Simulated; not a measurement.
Isolated molecules relaxed with PBE0-D4/def2-TZVP; ΔE leaves out vibrations. CBS: MP2 limit from def2 TZ/QZ plus the TZ coupled-cluster correction, frozen cores. This one scheme is used for every species. Double bonds are as drawn, so ΔE can hold a change between cis and trans. DFT in def2-TZVPP. B3LYP here is the variant with VWN-RPA as its local correlation; programs differ in this. HSE06 is defined as in plane-wave codes. Each species was taken in one conformer, which may not be the lowest.

Reaction (formal exchange of groups at a C–F bond): `F/C=C/C(F)F` + CH₄ → `C/C=C/C(F)F` + H–F

```csv
level,ΔE (kcal/mol),difference from CCSD(T)/CBS
LDA (SPW92),-7.8,3.8
PBE-D4,-7.6,4.0
revPBE-D4,-8.4,3.2
BLYP-D4,-6.4,5.2
B97M-V,-6.4,5.2
B3LYP-D4,-7.5,4.1
r2SCANh-D4,-7.7,3.9
r2SCAN0-D4,-8.6,3.0
HSE06-D4,-9.0,2.6
BHLYP-D4,-8.3,3.3
CAM-B3LYP-D4,-7.2,4.4
ωB97X-V,-7.7,3.9
ωB97M-V,-8.2,3.4
B2PLYP,-8.3,3.3
PBE-QIDH,-10.5,1.1
PBE,-6.7,4.9
revPBE,-6.2,5.4
r2SCAN,-6.8,4.8
PBE0,-8.3,3.3
r2SCANh,-7.4,4.2
r2SCAN0,-8.3,3.3
HSE06,-8.4,3.2
BHLYP,-7.4,4.2
CAM-B3LYP,-6.5,5.1
LC-ωPBE,-8.1,3.5
RPA@PBE/def2-TZVPP,-9.1,2.5
HF/def2-SVP,-5.4,6.2
MP2/def2-SVP,-8.8,2.8
CCSD/def2-SVP,-7.4,4.2
CCSD(T)/def2-SVP,-7.3,4.3
HF/def2-TZVPP,-7.0,4.6
MP2/def2-TZVPP,-12.5,-0.9
SCS-MP2/def2-TZVPP,-10.8,0.8
CCSD/def2-TZVPP,-10.3,1.3
CCSD(T)/def2-TZVPP,-10.4,1.2
MP2/def2-QZVPP,-13.2,-1.6
SCS-MP2/def2-QZVPP,-11.5,0.1
HF/CBS(def2),-7.1,4.5
MP2/CBS(def2),-13.7,-2.1
CCSD/CBS(def2),-11.5,0.1
CCSD(T)/CBS,-11.6,0
```

Largest T1 diagnostic among the species: 0.012.

The D4 term adds −1.3 kcal/mol with B3LYP and −0.7 kcal/mol with PBE0; it sums over pairs of atoms, weighted by their polarisabilities, and B3LYP, whose exchange is more repulsive, gets the larger term. From PBE to PBE0 (25 % exact exchange), in def2-TZVPP and without D4, ΔE moves by −1.6 kcal/mol. Leaving LDA and LC-ωPBE aside and taking each functional with its dispersion term where it has one, the values spread over 4.1 kcal/mol, from PBE-QIDH to BLYP-D4. LDA lies −1.1 kcal/mol from PBE without D4.

CCSD(T)/CBS has its own doubt, a few kJ/mol and more with outer-core shells, so smaller differences from it don't rank the levels.

Wall-clock times of runs on species here (2 to 12 atoms): revPBE-D4/def2-TZVPP single point (4 runs), 0.15 to 2.1 s each; BHLYP-D4/def2-TZVPP single point (4 runs), 0.2 to 3.2 s each; r2SCAN0-D4/def2-TZVPP single point (4 runs), 0.45 to 4.9 s each; wB97X-V/def2-TZVPP single point (4 runs), 0.4 to 8 s each; wB97M-V/def2-TZVPP single point (4 runs), 0.55 to 12 s each; CCSD(T)/def2-TZVPP single point (4 runs), 0.25 s to 5.3 min each. They ran on 2 to 4 threads of Arm Neoverse V1 or Arm Neoverse V2 (where recorded). Some hosts were shared, so the times are rough. The program was a development build.
